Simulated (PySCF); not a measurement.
From one molecule to another.

First species: methacrylonitrile, C₄H₅N.
SMILES: `C=C(C)C#N`

Second species: C3H9OS (charge +1).
SMILES: `C[S+](C)(C)=O`

Levels: wB97X-D/def2-SVPD for HOMO energy, LUMO energy, HOMO–LUMO gap, static isotropic polarisability and electronic spatial extent ⟨r²⟩ about the centre of nuclear charge; TDDFT wB97X-D/def2-SVPD for lowest singlet excitation; TDA wB97X-D/def2-SVPD for lowest triplet excitation (Tamm–Dancoff); ΔSCF wB97X-D/def2-SVPD for vertical ionisation energy. Geometries: PBE0-D3(BJ)/def2-SVP. All species are isolated and taken at one optimised geometry, non-relativistic unless stated. Electronic properties by PySCF.

Which of the two has the higher S1 energy, and by how much?

The second: 7.93 eV against 6.36 eV, a difference of 1.57 eV.

Which of the two has the higher static isotropic polarisability, and by how much?

The second: 56.4 au against 53.8 au, a difference of 2.6 au.

Which of the two has the higher vertical ionisation energy, and by how much?

The second: 16.43 eV against 10.28 eV, a difference of 6.15 eV.

Which of the two has the higher HOMO–LUMO gap, and by how much?

The second: 13.26 eV against 10.24 eV, a difference of 3.02 eV.

Which has the higher LUMO energy?

The first: 0.32 eV against -2.83 eV, a difference of 3.15 eV.

Which of the two has the higher ⟨r²⟩, and by how much?

The second: 504 bohr² against 430 bohr², a difference of 74 bohr².

Which has the higher T1 energy?

The second: 7.42 eV against 3.79 eV, a difference of 3.63 eV.

Which has the higher HOMO energy?

The first: -9.92 eV against -16.09 eV, a difference of 6.17 eV.

On the first: The ΔSCF ionisation energy exceeds −ε(HOMO) by 0.36 eV with wB97X-D. S1 lies 3.88 eV below the HOMO–LUMO gap; its leading configuration is HOMO→LUMO, weight 0.91.

On the second: S1 lies 5.33 eV below the HOMO–LUMO gap. The vertical singlet–triplet gap S1 − T1 is 0.51 eV (TDDFT singlet less Tamm–Dancoff triplet).

Cost: of two timed runs behind this (TDDFT wB97X-D/def2-SVPD; inputs of 10 to 14 atoms), the shorter took 20 s of wall time and the longer 55 s, on one thread (processor not recorded).
